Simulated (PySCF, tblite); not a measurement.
# C3H4N2: metal-cation adducts, part 3 of 4

tblite 0.8.0 and PySCF 2.14.0. Atoms count from 0.

## 18. Single point (C₃H₄N₂Na+): wB97X-D3(BJ)/def2-TZVP

Geometry: PBE0-D3(BJ)/def2-SVP.

What the job is given:

```
{"job": {"kind": "sp", "xc": "wB97X", "basis": "def2-TZVP", "d3": "d3bj", "grid": 2}, "charge": 1, "multiplicity": 1}
C      0.214657     0.970829     0.089501
C      1.231600     0.039397    -0.161905
N      0.737624    -1.197115    -0.288739
N     -0.581236    -1.059371    -0.121073
C     -0.944292     0.216004     0.108016
H      0.309019     2.043313     0.237270
H      2.302247     0.225603    -0.254789
H     -1.196782    -1.862344    -0.169882
H     -1.984782     0.493530     0.266085
Na     2.113881    -2.954692    -0.710000
```

The program printed:

```text
coarse grid: 9488 points
cycle   1  E = -388.4962002832  dE =  1.393e+00  |g| = 3.643e-01  |ddm| = 2.517e+00
cycle   2  E = -388.5128227784  dE = -1.662e-02  |g| = 3.188e-01  |ddm| = 4.991e-01
cycle   3  E = -388.5319836195  dE = -1.916e-02  |g| = 5.871e-02  |ddm| = 1.829e-01
cycle   4  E = -388.5327631151  dE = -7.795e-04  |g| = 1.819e-02  |ddm| = 7.715e-02
cycle   5  E = -388.5328367216  dE = -7.361e-05  |g| = 5.537e-03  |ddm| = 2.380e-02
cycle   6  E = -388.5328456358  dE = -8.914e-06  |g| = 1.466e-03  |ddm| = 8.820e-03
final grid: 88416 points
cycle   7  E = -388.5215090980  dE = -3.913e-05  |g| = 2.899e-03  |ddm| = 3.428e-02
cycle   8  E = -388.5215101413  dE = -1.043e-06  |g| = 2.473e-03  |ddm| = 4.086e-03
cycle   9  E = -388.5215112722  dE = -1.131e-06  |g| = 4.607e-04  |ddm| = 1.372e-03
cycle  10  E = -388.5215113522  dE = -7.998e-08  |g| = 2.832e-04  |ddm| = 5.756e-04
cycle  11  E = -388.5215113795  dE = -2.732e-08  |g| = 6.798e-05  |ddm| = 2.757e-04
cycle  12  E = -388.5215113836  dE = -4.048e-09  |g| = 3.517e-05  |ddm| = 1.474e-04
converged SCF energy = -388.5215113836
```

Run time: 18 s. Hardware: 1 thread of Arm Neoverse N1, shared host; peak memory 0.72 GiB.

## 19. Relaxing the molecule with GFN2-xTB

This step treats C₃H₄N₂Zn (+2), `c1cn[nH]c1.[Zn+2]`.

What the job is given:

```
{"job": {"kind": "relax", "xc": "GFN2-xTB", "basis": "xTB"}, "charge": 2, "multiplicity": 1}
C      0.186400     0.994600     0.090000
C      1.211100     0.086100    -0.124900
N      0.787300    -1.172100    -0.203500
N     -0.550400    -1.039200    -0.101300
C     -0.972100     0.215300     0.114000
H      0.220700     2.077700     0.206600
H      2.292000     0.279100    -0.182300
H     -1.108900    -1.877300    -0.122800
H     -2.012400     0.460800     0.221000
Zn     1.888600    -2.751200    -0.771300
```

The program printed:

```text
step      E/eV     max force
  0    -372.09283    3.192
  1    -372.30145    1.419
  2    -372.40935    0.910
  3    -372.47575    0.663
  4    -372.49234    0.497
  5    -372.50558    0.352
  6    -372.51515    0.346
  7    -372.52305    0.221
  8    -372.52587    0.120
  9    -372.52711    0.108
 10    -372.52824    0.102
 11    -372.52957    0.122
 12    -372.53098    0.116
 13    -372.53266    0.123
 14    -372.53433    0.108
 15    -372.53551    0.092
 16    -372.53621    0.072
 17    -372.53670    0.061
 18    -372.53715    0.057
 19    -372.53753    0.048
 20    -372.53780    0.051
 21    -372.53800    0.047
 22    -372.53813    0.031
 23    -372.53820    0.018
 24    -372.53823    0.019
 25    -372.53826    0.022
 26    -372.53831    0.024
 27    -372.53837    0.029
 28    -372.53842    0.021
 29    -372.53846    0.019
 30    -372.53848    0.017
 31    -372.53851    0.016
 32    -372.53854    0.018
 33    -372.53856    0.013
 34    -372.53857    0.012
 35    -372.53858    0.008
```

Step by step: (not every step is listed)

```
step  energy from step 0 (eV)  largest force (eV/Å)
   0                   0.0000                3.1917
   1                  -0.2086                1.4195
   2                  -0.3165                0.9104
   3                  -0.3829                0.6626
   4                  -0.3995                0.4966
   5                  -0.4128                0.3522
   6                  -0.4223                0.3460
   7                  -0.4302                0.2213
   8                  -0.4330                0.1200
  10                  -0.4354                0.1017
  12                  -0.4382                0.1160
  14                  -0.4415                0.1075
  16                  -0.4434                0.0722
  18                  -0.4443                0.0573
  20                  -0.4450                0.0506
  22                  -0.4453                0.0312
  24                  -0.4454                0.0193
  26                  -0.4455                0.0241
  28                  -0.4456                0.0212
  30                  -0.4457                0.0175
  31                  -0.4457                0.0163
  32                  -0.4457                0.0179
  33                  -0.4457                0.0131
  34                  -0.4457                0.0122
  35                  -0.4458                0.0077
```

Distances of close pairs at the start and the end, largest changes first:

```
  bond  before (Å)  after (Å)  change (Å)
N2–Zn9       2.007      2.066      +0.059
 C0–C4       1.396      1.423      +0.027
 N3–C4       1.341      1.316      -0.025
 N3–H7       1.007      1.028      +0.021
 N2–N3       1.348      1.368      +0.020
 C1–H6       1.099      1.086      -0.013
 C4–H8       1.074      1.087      +0.013
 C0–C1       1.386      1.394      +0.008
```

The final coordinates are the input of the step that follows.

## 20. Infrared spectrum with GFN2-xTB

What the job is given:

```
{"job": {"kind": "ir", "xc": "GFN2-xTB", "basis": "xTB"}, "charge": 2, "multiplicity": 1}
C      0.189072     0.981127     0.015448
C      1.286127     0.135353    -0.144437
N      0.803789    -1.096310    -0.080908
N     -0.563931    -1.088209    -0.092623
C     -0.970879     0.156405     0.039478
H      0.252797     2.038304     0.270180
H      2.340894     0.395645    -0.153753
H     -1.143832    -1.936481    -0.064573
H     -2.007128     0.453783     0.176851
Zn     1.755462    -2.765836    -0.840300
```

The program printed:

```text
mode    cm-1     km/mol
  1     135.7      2.02
  2     161.3      0.69
  3     195.1     11.25
  4     529.0     26.68
  5     567.8     29.67
  6     647.5    107.04
  7     737.7    185.59
  8     799.1     12.75
  9     819.3     64.42
 10     828.4     24.29
 11     866.1      4.78
 12     947.5     26.47
 13    1002.7     46.06
 14    1065.6     26.66
 15    1068.0     12.43
 16    1132.9     11.39
 17    1247.4     94.16
 18    1293.5     75.72
 19    1380.1     59.15
 20    1435.0     10.35
 21    2955.3    373.89
 22    2997.9    353.80
 23    3013.9    201.89
 24    3172.1    275.57
ZPE 173.451  H(298)-E 191.141  G(298)-E 93.112 kJ/mol  S 328.79 J/(mol K)
```

Which atoms move in the most intense modes:

```
cm⁻¹  km/mol                               atoms
 648   107.0                    H7 83 %, N3 12 %
 738   185.6           H5 31 %, C0 24 %, C1 11 %
1247    94.2  C1 28 %, C4 21 %, C0 19 %, N2 18 %
1294    75.7  C1 28 %, C0 21 %, C4 16 %, N3 13 %
2955   373.9                             H5 84 %
2998   353.8                    H6 66 %, H8 24 %
3014   201.9                    H8 63 %, H6 20 %
3172   275.6                             H7 92 %
```

## 21. Geometry optimisation at PBE0-D3(BJ)/def2-SVP

This step treats C3H4N2Zn (+2), `c1cn[nH]c1.[Zn+2]`.

Settings changed since step 20:

```diff
@@ -1,2 +1,2 @@
-{"job": {"kind": "ir", "xc": "GFN2-xTB", "basis": "xTB"}, "charge": 2, "multiplicity": 1}
+{"job": {"xc": "PBE0", "basis": "def2-SVP", "d3": "d3bj", "grid": 1, "kind": "geom"}, "charge": 2, "multiplicity": 1}
 C      0.189072     0.981127     0.015448
```

The program printed:

```text
step   0  E = -2003.94080795  max force = 0.071075
step   1  E = -2003.94995126  max force = 0.027027
step   2  E = -2003.94516217  max force = 0.042367
step   3  E = -2003.95041711  max force = 0.020205
step   4  E = -2003.95183528  max force = 0.007139
step   5  E = -2003.95191159  max force = 0.010025
step   6  E = -2003.95225710  max force = 0.002682
step   7  E = -2003.95235967  max force = 0.001653
step   8  E = -2003.95241026  max force = 0.000873
step   9  E = -2003.95242159  max force = 0.000499
step  10  E = -2003.95242934  max force = 0.000626
step  11  E = -2003.95243362  max force = 0.000346
optimisation converged
```

Wall time 2 min (1 thread of Arm Neoverse N1, shared host).

Step by step: (the energy doesn't fall at every step)

```
step  energy from step 0 (eV)  largest force component (eV/Å)
   0                   0.0000                          3.6548
   1                  -0.2488                          1.3898
   2                  -0.1185                          2.1786
   3                  -0.2615                          1.0390
   4                  -0.3001                          0.3671
   5                  -0.3021                          0.5155
   6                  -0.3115                          0.1379
   7                  -0.3143                          0.0850
   8                  -0.3157                          0.0449
   9                  -0.3160                          0.0257
  10                  -0.3162                          0.0322
  11                  -0.3164                          0.0178
```

Distances of close pairs at the start and the end, largest changes first:

```
  bond  before (Å)  after (Å)  change (Å)
N2–Zn9       2.066      1.888      -0.178
 C1–N2       1.324      1.368      +0.043
 C0–C4       1.423      1.399      -0.024
 N3–C4       1.316      1.334      +0.018
 C0–C1       1.394      1.380      -0.014
 N2–N3       1.368      1.357      -0.011
 N3–H7       1.028      1.020      -0.008
 C4–H8       1.087      1.093      +0.007
```

The next job starts from the end point, and lists it.

```
                         at the end point                value
  point group (found at 0.08 Å tolerance)                   C1
rotational constants (GHz, main isotopes)  8.927, 1.443, 1.250
```

## 22. Single point (C₃H₄N₂Zn (+2)): wB97X-D3(BJ)/def2-TZVP

Geometry: PBE0-D3(BJ)/def2-SVP.

What the job is given:

```
{"job": {"kind": "sp", "xc": "wB97X", "basis": "def2-TZVP", "d3": "d3bj", "grid": 2}, "charge": 2, "multiplicity": 1}
C      0.158237     0.973352     0.073938
C      1.246259     0.137732    -0.078235
N      0.812231    -1.156800    -0.159067
N     -0.543589    -1.119264    -0.126214
C     -0.961895     0.134741     0.051160
H      0.170887     2.053150     0.226262
H      2.309173     0.389087    -0.101861
H     -1.113673    -1.962404    -0.060202
H     -2.023639     0.359081     0.185385
Zn     1.880275    -2.535966    -0.882445
```

The program printed:

```text
coarse grid: 43112 points
cycle   1  E = -2004.8173542869  dE =  1.858e+00  |g| = 9.702e-01  |ddm| = 2.710e+00
cycle   2  E = -2004.7907429276  dE =  2.661e-02  |g| = 1.461e+00  |ddm| = 1.122e+00
cycle   3  E = -2004.9850633070  dE = -1.943e-01  |g| = 1.202e-01  |ddm| = 4.109e-01
cycle   4  E = -2004.9881695629  dE = -3.106e-03  |g| = 6.268e-02  |ddm| = 1.385e-01
cycle   5  E = -2004.9889465912  dE = -7.770e-04  |g| = 2.666e-02  |ddm| = 5.483e-02
cycle   6  E = -2004.9891177511  dE = -1.712e-04  |g| = 7.576e-03  |ddm| = 2.402e-02
cycle   7  E = -2004.9891545885  dE = -3.684e-05  |g| = 3.577e-03  |ddm| = 1.335e-02
cycle   8  E = -2004.9891630826  dE = -8.494e-06  |g| = 1.365e-03  |ddm| = 8.455e-03
final grid: 90136 points
cycle   9  E = -2004.9891619317  dE = -3.788e-07  |g| = 1.593e-03  |ddm| = 2.708e-03
cycle  10  E = -2004.9891618723  dE =  5.946e-08  |g| = 2.166e-03  |ddm| = 1.585e-03
cycle  11  E = -2004.9891624313  dE = -5.590e-07  |g| = 2.211e-04  |ddm| = 8.239e-04
cycle  12  E = -2004.9891624558  dE = -2.449e-08  |g| = 1.330e-04  |ddm| = 2.924e-04
cycle  13  E = -2004.9891624814  dE = -2.562e-08  |g| = 3.685e-05  |ddm| = 6.072e-04
cycle  14  E = -2004.9891624831  dE = -1.744e-09  |g| = 1.630e-05  |ddm| = 1.102e-04
converged SCF energy = -2004.9891624831
```

It took 30 s on 1 thread of Arm Neoverse N1, shared host; peak memory 0.81 GiB.

## 23. Single point (Zn (+2)): wB97X-D3(BJ)/def2-TZVP

Geometry: atom.

What the job is given:

```
{"job": {"kind": "sp", "xc": "wB97X", "basis": "def2-TZVP", "d3": "d3bj", "grid": 2}, "charge": 2, "multiplicity": 1}
Zn     0.000000     0.000000     0.000000
```

The program printed:

```text
coarse grid: 7440 points
cycle   1  E = -1778.3030228996  dE =  6.138e-01  |g| = 7.485e-01  |ddm| = 1.628e+00
cycle   2  E = -1778.2722744127  dE =  3.075e-02  |g| = 1.210e+00  |ddm| = 3.942e-01
cycle   3  E = -1778.3562828848  dE = -8.401e-02  |g| = 1.202e-01  |ddm| = 2.136e-01
cycle   4  E = -1778.3571762153  dE = -8.933e-04  |g| = 2.579e-03  |ddm| = 2.844e-02
cycle   5  E = -1778.3571782032  dE = -1.988e-06  |g| = 1.693e-04  |ddm| = 2.660e-03
final grid: 13040 points
cycle   6  E = -1778.3571739020  dE = -7.378e-09  |g| = 1.640e-04  |ddm| = 1.584e-04
cycle   7  E = -1778.3571739005  dE =  1.443e-09  |g| = 2.325e-04  |ddm| = 8.231e-05
cycle   8  E = -1778.3571739037  dE = -3.152e-09  |g| = 4.824e-06  |ddm| = 4.532e-05
converged SCF energy = -1778.3571739037
```

Wall time 0.48 s (1 thread of Arm Neoverse N1, shared host).

## 24. Relaxing the molecule with GFN2-xTB

This step treats C₃H₄N₂Zn (+2), `c1cn[nH]c1.[Zn+2]`.

What the job is given:

```
{"job": {"kind": "relax", "xc": "GFN2-xTB", "basis": "xTB"}, "charge": 2, "multiplicity": 1}
C      0.186400     0.994600     0.090000
C      1.211100     0.086100    -0.124900
N      0.787300    -1.172100    -0.203500
N     -0.550400    -1.039200    -0.101300
C     -0.972100     0.215300     0.114000
H      0.220700     2.077700     0.206600
H      2.292000     0.279100    -0.182300
H     -1.108900    -1.877300    -0.122800
H     -2.012400     0.460800     0.221000
Zn    -0.035100     0.021500    -1.834400
```

The program printed:

```text
step      E/eV     max force
  0    -369.89460    5.062
  1    -370.33044    1.963
  2    -370.52601    1.824
  3    -370.77466    1.402
  4    -370.86495    1.215
  5    -371.02929    1.277
  6    -371.23141    1.407
  7    -371.42885    1.219
  8    -371.60123    1.001
  9    -371.68436    0.852
 10    -371.71408    0.599
 11    -371.73595    0.513
 12    -371.76584    0.589
 13    -371.84228    1.191
 14    -371.90993    1.225
 15    -371.94445    0.630
 16    -371.96970    0.523
 17    -371.99089    0.478
 18    -372.01456    0.717
 19    -372.05195    0.835
 20    -372.08864    0.612
 21    -372.12384    0.555
 22    -372.14632    0.421
 23    -372.15919    0.341
 24    -372.16790    0.365
 25    -372.17576    0.300
 26    -372.18463    0.239
 27    -372.19067    0.239
 28    -372.19572    0.174
 29    -372.19912    0.128
 30    -372.20072    0.093
 31    -372.20157    0.075
 32    -372.20219    0.060
 33    -372.20265    0.074
 34    -372.20306    0.072
 35    -372.20340    0.047
 36    -372.20369    0.054
 37    -372.20396    0.051
 38    -372.20424    0.054
 39    -372.20450    0.043
 40    -372.20469    0.034
 41    -372.20483    0.034
 42    -372.20497    0.036
 43    -372.20508    0.033
 44    -372.20515    0.025
 45    -372.20519    0.023
 46    -372.20524    0.019
 47    -372.20529    0.018
 48    -372.20532    0.010
 49    -372.20532    0.005
```

Relaxation path: (not every step is listed)

```
step  energy from step 0 (eV)  largest force (eV/Å)
   0                   0.0000                5.0615
   1                  -0.4358                1.9628
   2                  -0.6314                1.8236
   3                  -0.8801                1.4025
   4                  -0.9703                1.2152
   5                  -1.1347                1.2773
   6                  -1.3368                1.4073
   7                  -1.5342                1.2186
   8                  -1.7066                1.0010
  11                  -1.8413                0.5129
  14                  -2.0153                1.2247
  17                  -2.0963                0.4777
  20                  -2.1940                0.6121
  23                  -2.2646                0.3409
  26                  -2.2900                0.2390
  29                  -2.3045                0.1277
  32                  -2.3076                0.0596
  35                  -2.3088                0.0474
  38                  -2.3096                0.0539
  41                  -2.3102                0.0335
  44                  -2.3105                0.0250
  45                  -2.3106                0.0227
  46                  -2.3106                0.0193
  47                  -2.3107                0.0182
  48                  -2.3107                0.0105
  49                  -2.3107                0.0054
```

Distances of close pairs at the start and the end, largest changes first:

```
  bond  before (Å)  after (Å)  change (Å)
N2–Zn9       2.182      4.068      +1.886
N3–Zn9       2.096      3.973      +1.876
C1–Zn9       2.117      3.186      +1.070
C4–Zn9       2.171      3.017      +0.846
 C0–C1       1.386      1.490      +0.104
 C0–C4       1.396      1.489      +0.093
 C1–N2       1.330      1.270      -0.060
 N3–C4       1.341      1.293      -0.048
```

The next job starts from the end point, and lists it.

## 25. Infrared spectrum with GFN2-xTB

What the job is given:

```
{"job": {"kind": "ir", "xc": "GFN2-xTB", "basis": "xTB"}, "charge": 2, "multiplicity": 1}
C      0.182073     0.784871    -0.468568
C      1.284628    -0.170744    -0.166384
N      0.751628    -1.187074     0.376936
N     -0.604574    -1.131132     0.346643
C     -1.031434     0.004480    -0.100354
H      0.317240     1.716904     0.129630
H      2.358572    -0.023446    -0.221495
H     -1.134632    -1.944674     0.699862
H     -2.073514     0.317753    -0.132267
Zn    -0.031260     1.679574    -2.401674
```

The program printed:

```text
mode    cm-1     km/mol
  1     114.9      1.94
  2     144.0      2.01
  3     234.0      5.10
  4     549.0     14.17
  5     588.0     45.46
  6     752.1    159.48
  7     802.9     66.61
  8     808.3      3.71
  9     824.6     79.45
 10     849.7      1.75
 11     876.7     29.98
 12     920.7     29.35
 13     927.4     31.91
 14    1026.7     12.47
 15    1055.5     47.81
 16    1091.6     15.78
 17    1113.3     39.63
 18    1213.5     21.38
 19    1502.1      5.31
 20    1576.0     35.94
 21    2675.5    208.17
 22    2980.2    186.34
 23    3021.3    176.50
 24    3126.4    403.57
ZPE 172.109  H(298)-E 189.651  G(298)-E 91.550 kJ/mol  S 329.03 J/(mol K)
```

Which atoms move in the most intense modes:

```
cm⁻¹  km/mol                               atoms
 752   159.5  C0 22 %, N2 22 %, C1 15 %, H5 13 %
 803    66.6  H8 22 %, H5 17 %, N3 16 %, H7 15 %
 825    79.5           H7 46 %, H6 15 %, N3 12 %
1056    47.8           H8 33 %, C0 30 %, H6 24 %
2676   208.2                             H5 93 %
2980   186.3                             H8 89 %
3021   176.5                             H6 89 %
3126   403.6                             H7 91 %
```

(Continued in part 4 of 4.)
